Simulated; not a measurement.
# C2H7N (singlet): the correlation ladder, cc-pVQZ

Method: cc-pVQZ, correlated electrons: outside noble gas; program: unnamed code, Gaussian basis.

To be run: UHF; CCSD(T) on RHF; BCCD(T) on RHF; CISD.

### 1 The geometry

The geometry is an MP2(full)/6-31G* stationary point (not a proven minimum).

10 atoms, charge 0, spin multiplicity 1.

Atoms are counted from 1 here; the program's logs count them from 0.

Bond lengths: C1–N2 1.456 Å, C1–H4 1.103 Å, C1–H5 1.092 Å, C1–H6 1.094 Å, N2–C3 1.456 Å, N2–H7 1.018 Å, C3–H8 1.103 Å, C3–H9 1.092 Å, C3–H10 1.094 Å. Angles: N2–C1–H4 114.1°, N2–C1–H5 109.5°, N2–C1–H6 108.9°, H4–C1–H5 108.5°, H4–C1–H6 107.7°, H5–C1–H6 107.9°, C1–N2–C3 111.7°, C1–N2–H7 108.8°, C3–N2–H7 108.8°, N2–C3–H8 114.1°, N2–C3–H9 109.5°, N2–C3–H10 108.9°, H8–C3–H9 108.5°, H8–C3–H10 107.7°, H9–C3–H10 107.9°.

In the tables R marks a restricted determinant and U an unrestricted one; correlation energies count from the lowest restricted Hartree-Fock solution.

### 2 UHF

The input, in.yaml:

```yaml
crystal:
  periodic: [false, false, false]
  atoms:
    - {symbol: C, position_ang: [-0.016003, -0.256609, 1.204880]}
    - {symbol: N, position_ang: [-0.016003, 0.560563, 0.000000]}
    - {symbol: C, position_ang: [-0.016003, -0.256609, -1.204880]}
    - {symbol: H, position_ang: [0.803028, -0.994649, 1.248506]}
    - {symbol: H, position_ang: [0.051125, 0.389275, 2.083405]}
    - {symbol: H, position_ang: [-0.960693, -0.804894, 1.261750]}
    - {symbol: H, position_ang: [0.816830, 1.146313, 0.000000]}
    - {symbol: H, position_ang: [0.803028, -0.994649, -1.248506]}
    - {symbol: H, position_ang: [0.051125, 0.389275, -2.083405]}
    - {symbol: H, position_ang: [-0.960693, -0.804894, -1.261750]}
basis:
  gaussian: {orbitals: cc-pVQZ}
magnetization: {spin_polarized: true, initial_magnetization: 0}
hamiltonian: {xc: hf}
output: {orbitals: {seedname: orbitals}}
```

Started as:

```sh
dft run in.yaml --threads 1 --pin off --events-out ev --progress --plain --max-ram 2560MiB --backend cpu
```

Q: Estimate wall time and peak memory on 1 thread of AMD EPYC 7R13, shared host.

About 13 s, with a peak of 0.84 GiB.
